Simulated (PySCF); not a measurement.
# Si2H4Cl (SMILES [SiH2][SiH2]Cl): UHF/cc-pV(D+d)Z

Aim: the vertical ionisation energy of Si2H4Cl at UHF/cc-pV(D+d)Z, from 2 runs. The job is set up through a Python script.

The calculation is run with PySCF 2.14.0.

### Step 1. The molecule

Si2H4Cl has 7 atoms, charge 0, and is taken as a doublet. SMILES: `[SiH2][SiH2]Cl`. The coordinates come from a PBE0-D4/def2-TZVP relaxation. This is one conformer, not always the lowest.

Bond lengths: Si1–Si2 2.324 Å, Si2–Cl3 2.062 Å, Si1–H4 1.487 Å, Si1–H5 1.489 Å, Si2–H6 1.484 Å, Si2–H7 1.486 Å. Angles: Si1–Si2–Cl3 108.2°, Si1–Si2–H6 110.2°, Si1–Si2–H7 113.9°, Cl3–Si2–H6 108.4°, Cl3–Si2–H7 107.1°, Si2–Si1–H4 113.9°, Si2–Si1–H5 113.5°, H6–Si2–H7 108.9°, H4–Si1–H5 110.7°.

### Step 2. A single-point energy at UHF/cc-pV(D+d)Z

job.py

```python
from pyscf import gto

mol = gto.Mole()
mol.atom = '''
Si  -1.304600   0.197100  -0.490100
Si   0.776300  -0.077600   0.507200
Cl   0.893700  -2.004700   1.231800
H   -1.568700  -0.750400  -1.605500
H   -1.580900   1.597700  -0.913100
H    0.925300   0.861100   1.647000
H    1.920200   0.108800  -0.423000
'''
mol.basis = 'cc-pv(d+d)z'
mol.spin = 1
mol.max_memory = 1860
mol.charge = 0
mol.verbose = 3
mol.build()

calc0 = mol.UHF()
calc0.conv_tol = 1e-10
calc0.kernel()
if not calc0.converged:
    calc0 = calc0.newton().run(calc0.mo_coeff, calc0.mo_occ)

e_final = calc0.e_tot
print('Final energy', e_final)
```

Command:

```
$ OMP_NUM_THREADS=1 python job.py
```

Log:

```text
converged SCF energy = -1039.71543555909  <S^2> = 0.75818895  2S+1 = 2.0081722
Final energy -1039.7154355590862
```

Wall time 2.3 s (1 thread of Arm Neoverse V2, shared host); peak memory 0.19 GiB.

### Step 3. The singlet cation at the same level

geometry.xyz

```xyz
7
ClH4Si2
Si    -1.304600     0.197100    -0.490100
Si     0.776300    -0.077600     0.507200
Cl     0.893700    -2.004700     1.231800
H     -1.568700    -0.750400    -1.605500
H     -1.580900     1.597700    -0.913100
H      0.925300     0.861100     1.647000
H      1.920200     0.108800    -0.423000
```

input.py

```python
from pyscf import gto

mol = gto.M(
    atom='geometry.xyz',
    max_memory=1860,
    verbose=3,
    charge=1,
    basis='cc-pv(d+d)z',
)

mf = mol.RHF()
mf.conv_tol = 1e-10
mf.kernel()
if not mf.converged:
    mf = mf.newton().run(mf.mo_coeff, mf.mo_occ)

e_tot = mf.e_tot
print('E(%s) = %.9f' % ('HF', e_tot))
```

Command:

```
$ OMP_NUM_THREADS=1 python input.py
```

Log:

```text
converged SCF energy = -1039.41539531393
E(HF) = -1039.415395314
```

Run time: 1.8 s. Hardware: 1 thread of Arm Neoverse V2, shared host; peak memory 0.19 GiB.

### Step 4. What came out

At UHF/cc-pV(D+d)Z:

```
                                           quantity           value
                      doublet Si2H4Cl: total energy  -1039.71544 Eh
                     doublet Si2H4Cl: dipole moment          1.58 D
doublet Si2H4Cl: HOMO energy (highest over α and β)        -9.09 eV
 doublet Si2H4Cl: LUMO energy (lowest over α and β)         0.79 eV
                              doublet Si2H4Cl: ⟨S²⟩           0.758
                       singlet cation: total energy  -1039.41540 Eh
                        singlet cation: HOMO energy       -16.54 eV
                        singlet cation: LUMO energy        -7.23 eV
                      singlet cation: HOMO–LUMO gap         9.30 eV
 vertical ionisation energy (to the singlet cation)        8.165 eV
```

**Reading.** Removing an electron at fixed nuclei costs 8.16 eV (188 kcal/mol). Only the singlet of the ionised species was computed; a triplet could lie lower.
